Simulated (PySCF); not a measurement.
Isomers of C5H10S, mass 102.050 u with the commonest isotopes. Level of theory: PBE0/def2-SVPD in PySCF (dipole) on a GFN2-xTB geometry, gas phase. One conformer each, none proved a minimum here; rigid rotors.

Question: Order these by radius of gyration √(Σ m r²/M), largest first.
A. `[CH3:1][C@@H:2]1[CH2:3][CH2:4][C@H:5]1[SH:6]` with C4–C5–S6–H -73°, C1–C2–C3–C4 -133°, C2–C3–C4–C5 13°, C3–C4–C5–S6 -131°, C1–C2–C5–C4 134°
B. `[CH3:1][S:2][C@@H:3]1[CH2:4][C@@H:5]1[CH3:6]` with C1–S2–C3–C4 157°
C. `[CH3:1][CH2:2][CH:3]1[CH2:4][S:5][CH2:6]1` with C1–C2–C3–C4 -179°, C2–C3–C4–S5 135°, C3–C4–S5–C6 -11°, C4–S5–C6–C3 11°, C2–C3–C6–S5 -134°

Answer: C (1.890 Å), A (1.820 Å), B (1.775 Å).

Question: Order these by dipole moment, smallest first.
A. `CC(C)(C)C=S`
B. `[CH3:1][C@@H:2]1[CH2:3][CH2:4][C@H:5]1[SH:6]` with C4–C5–S6–H -73°, C1–C2–C3–C4 -133°, C2–C3–C4–C5 13°, C3–C4–C5–S6 -131°, C1–C2–C5–C4 134°
C. `[CH3:1][CH2:2][CH:3]1[CH2:4][S:5][CH2:6]1` with C1–C2–C3–C4 -179°, C2–C3–C4–S5 135°, C3–C4–S5–C6 -11°, C4–S5–C6–C3 11°, C2–C3–C6–S5 -134°

Answer: B (1.75 D), C (2.27 D), A (2.68 D).

Question: Order these by rotational constant A, smallest first.
A. `[CH3:1][S:2][CH:3]1[CH2:4][CH2:5][CH2:6]1` with C1–S2–C3–C4 177°, S2–C3–C4–C5 -131°, C3–C4–C5–C6 12°, C4–C5–C6–C3 -12°, S2–C3–C6–C5 130°
B. `[CH3:1][CH2:2][CH:3]1[CH2:4][S:5][CH2:6]1` with C1–C2–C3–C4 -179°, C2–C3–C4–S5 135°, C3–C4–S5–C6 -11°, C4–S5–C6–C3 11°, C2–C3–C6–S5 -134°
C. `[CH3:1][S:2][CH2:3][CH:4]1[CH2:5][CH2:6]1` with C1–S2–C3–C4 -67°, S2–C3–C4–C5 168°
D. `[CH3:1][S:2][C@@H:3]1[CH2:4][C@@H:5]1[CH3:6]` with C1–S2–C3–C4 157°
E. `[CH3:1][C@@H:2]1[CH2:3][CH2:4][C@H:5]1[SH:6]` with C4–C5–S6–H -73°, C1–C2–C3–C4 -133°, C2–C3–C4–C5 13°, C3–C4–C5–S6 -131°, C1–C2–C5–C4 134°

Answer: E (4318 MHz), D (4585 MHz), C (5982 MHz), A (6513 MHz), B (7493 MHz).

```csv
SMILES,point group,Ia (u·Å²),Ib (u·Å²),Ic (u·Å²),κ,μa (D),μb (D),μc (D)
C[C@@H]1CC[C@H]1S,C1,117.05,237.85,320.80,-0.60,1.33,0.77,0.84
CS[C@@H]1C[C@@H]1C,C1,110.23,243.23,289.91,-0.76,0.58,0.81,1.39
CC(C)(C)C=S,near Cs,112.35,278.18,280.38,-0.99,2.63,0.49,0.01
CCC1CSC1,C1,67.45,309.52,352.21,-0.93,2.22,0.45,0.19
CSCC1CC1,C1,84.48,300.59,355.41,-0.89,1.43,1.02,0.51
CSC1CCC1,C1,77.59,281.40,326.38,-0.90,0.64,1.45,0.83
```

Cost: 6 timed runs behind this (TDDFT PBE0/def2-SVPD; inputs of 16 atoms) took 26 to 75 s of wall time each (median 35 s), on one thread of various Arm Neoverse and Intel Xeon processors (where recorded). Some hosts were shared with other jobs.
